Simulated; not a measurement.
Computed with an electronic-structure code on PBE0-D4/def2-TZVP structures; ΔE is electronic, products minus reactants. CCSD(T)/CBS adds triple-zeta CCSD(T) − MP2 to the extrapolated MP2 energy (def2 sets, frozen cores). This one scheme is used for every species. Functionals use def2-TZVPP. B3LYP here is the variant with VWN-RPA as its local correlation; programs differ in this. Each species was taken in one conformer, which may not be the lowest.

`CCCOCC` + `PS` → `CSP` + `CCCOC`  (substitution at a C–C bond)

```csv
level,ΔE (kJ/mol),difference from CCSD(T)/CBS
PBE-D4,11.9,-4.2
r2SCAN-D4,14.1,-2.0
PBE0-D4,13.9,-2.2
B3LYP-D4,13.4,-2.7
ωB97X-V,16.1,0.0
ωB97M-V,16.5,0.4
B2PLYP,14.3,-1.8
PBE,11.7,-4.4
r2SCAN,13.7,-2.4
PBE0,13.7,-2.4
B3LYP,13.5,-2.6
HF/def2-TZVPP,16.5,0.4
MP2/def2-TZVPP,15.5,-0.6
SCS-MP2/def2-TZVPP,15.5,-0.6
CCSD/def2-TZVPP,19.5,3.4
CCSD(T)/def2-TZVPP,18.6,2.5
HF/def2-QZVPP,16.3,0.2
MP2/def2-QZVPP,14.0,-2.1
SCS-MP2/def2-QZVPP,14.1,-2.0
HF/CBS(def2),16.2,0.1
MP2/CBS(def2),13.0,-3.1
CCSD/CBS(def2),17.1,1.0
CCSD(T)/CBS,16.1,0
```

Largest T1 diagnostic among the species: 0.012.

CCSD(T)/CBS has its own doubt, a few kJ/mol and more with outer-core shells, so smaller differences from it don't rank the levels.

Wall-clock times of runs on species here (5 to 18 atoms): PBE-D4/def2-TZVPP single point (4 runs), 0.95 to 3.2 s each on 2 to 4 threads, plus one NVIDIA H100 GPU for one of the runs; PBE0-D4/def2-TZVP vibrational analysis (3 runs), 20 s to 3.6 min each on 2 to 4 threads. They ran on AMD EPYC 7R13 or Arm Neoverse V1. The hosts and some GPUs were shared, and the program was a development build.
